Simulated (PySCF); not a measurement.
Constitutional and geometric isomers with formula C3H9N. Gas-phase values, no solvent. One relaxed conformer stands for each flexible species; it need not be the lowest. Strings in code marks are SMILES.

All values below come from PySCF 2.14.0 with B3LYP-D3(BJ)/def2-TZVP. B3LYP has the VWN-RPA correlation part, as in Gaussian. Excitations are Tamm–Dancoff values on a coarser integration grid. The basis has no diffuse functions, so Rydberg states are missing or too high.

```json
[
 {"species": "`CN(C)C`", "HOMO (eV)": "-5.92", "LUMO (eV)": "0.85", "S1 excitation (TDA) (eV)": "___", "S1–T1 gap (TDA) (eV)": "___", "S1 oscillator strength": "0.046"},
 {"species": "`CCNC` (C–C–N–C torsion 64°)", "HOMO (eV)": "___", "LUMO (eV)": "0.85", "S1 excitation (TDA) (eV)": "5.79", "S1–T1 gap (TDA) (eV)": "___", "S1 oscillator strength": "0.005"},
 {"species": "`CCCN` (C–C–C–N torsion -63°, C–C–N–H torsion 62°)", "HOMO (eV)": "-6.53", "LUMO (eV)": "0.69", "S1 excitation (TDA) (eV)": "___", "S1–T1 gap (TDA) (eV)": "0.34", "S1 oscillator strength": "0.025"},
 {"species": "`CC(C)N` (C–C–N–H torsion 62°)", "HOMO (eV)": "-6.57", "LUMO (eV)": "0.67", "S1 excitation (TDA) (eV)": "6.17", "S1–T1 gap (TDA) (eV)": "0.30", "S1 oscillator strength": "0.026"}
]
```

Task: What belongs in the gaps?

Result: 
- `CN(C)C`, S1 excitation (TDA) (eV): 5.81
- `CN(C)C`, S1–T1 gap (TDA) (eV): 0.20
- `CCNC` (C–C–N–C torsion 64°), HOMO (eV): -6.03
- `CCNC` (C–C–N–C torsion 64°), S1–T1 gap (TDA) (eV): 0.22
- `CCCN` (C–C–C–N torsion -63°, C–C–N–H torsion 62°), S1 excitation (TDA) (eV): 6.16
